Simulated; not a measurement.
Results of HSE06 (PAW) for hcp Tl.

An unreconstructed slab of the (0001) face, with its geometry taken from r²SCAN and not relaxed again under HSE06, has 4 atoms (four layers), two equal faces of 10.841 Å² each and an energy of -45790.1464 eV. A bulk cell of 2 atoms with the same orientation and in-plane k mesh has -22895.2255 eV. Energies are extrapolated to zero smearing.

Numerical settings: plane-wave cutoff 500 eV, 12×12×1 k mesh (along the axes of the cell as run), Fermi–Dirac smearing 0.1 eV, scalar-relativistic PAW data made under PBE.

Worked out: γ = (E_slab − N E_bulk per atom)/2A = [-45790.1464 − 4 × (-22895.2255/2)]/(2 × 10.841) = 0.0140 eV/Å². With 16.022 J/m² per eV/Å² this is 0.23 J/m², or 0.15 eV per surface cell and face.

Note: a slab of four layers is thin, so γ may still shift with thickness; exact exchange on metals is sensitive to the k mesh and can open a false gap; the run warned that its exchange threshold was loose for the stress.
